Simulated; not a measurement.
The input, for the program:

```yaml
crystal:
  periodic: [false, false, false]
  atoms:
    - {symbol: Ti, position_ang: [0.000000, 0.000000, 0.000000]}
    - {symbol: O, position_ang: [0.000000, 0.000000, 1.841600]}
basis:
  gaussian: {orbitals: 6-31G}
total_charge: 1
magnetization: {spin_polarized: false, initial_magnetization: 5}
correlation: {active_space: {ras: {orbitals: [2, 5, 21], electrons: 29, max_holes: 2, max_particles: 2}, fixed_orbitals: true}}
```

```sh
$ dft run in.yaml --threads 1 --pin off --events-out ev --progress --plain --max-ram 2393MiB
```

Question: What does the program do with this input?

Answer: Stopped by an error. The settings were drawn as a stress test.
```
479 factors; integrals over basis functions are off by at most 4.2e-4 eV
mean field evaluation 1: about -25110.3240 eV, gradient 1.5e1 eV
mean field evaluation 2: about -25110.4969 eV, gradient 1.5e1 eV
mean field evaluation 4: about -25111.2047 eV, gradient 1.4e0 eV
mean field evaluation 8: about -25111.2122 eV, gradient 1.6e-1 eV
mean field evaluation 16: about -25111.3112 eV, gradient 7.1e-1 eV
mean field evaluation 32: about -25111.2039 eV, gradient 8.3e-1 eV
mean field evaluation 64: about -25109.9088 eV, gradient 1.4e1 eV
mean field evaluation 96: about -25111.3783 eV, gradient 3.0e-5 eV
mean field evaluation 128: about -25111.5108 eV, gradient 1.4e-6 eV
mean field evaluation 160: about -25111.7230 eV, gradient 1.9e-1 eV
mean field evaluation 192: about -25111.2782 eV, gradient 2.6e-1 eV
mean field evaluation 224: about -25111.3295 eV, gradient 6.2e-1 eV
mean field evaluation 256: about -25111.7089 eV, gradient 8.1e-1 eV
mean field evaluation 288: about -25111.6986 eV, gradient 5.9e-1 eV
mean field evaluation 320: about -25111.5788 eV, gradient 1.1e0 eV
mean field evaluation 352: about -25110.4018 eV, gradient 1.5e1 eV
mean field evaluation 384: about -25111.2539 eV, gradient 8.9e-1 eV
mean field evaluation 416: about -25110.5584 eV, gradient 5.7e-1 eV
mean field evaluation 448: about -25111.5108 eV, gradient 5.7e-4 eV
mean field evaluation 480: about -25111.2128 eV, gradient 1.3e-5 eV
mean field -25111.72749256 eV, -922.8389640115 hartree, gradient 3.0e-6 eV, S^2 8.750000; 30 other end points of the search recorded, 0 dependent functions left out
reference -25111.72749256 eV, -922.8389640115 hartree; 17, 12 occupied and 21, 26 virtual orbitals, 479 factors
Error: 1 states are sought, and the space of determinants holds 0 states of this symmetry and spin
```

Timing: the run behind this (2 atoms in its input) lasted 4 s of wall time on one thread of Arm Neoverse V1. The host was shared with other jobs. The program was a development build.
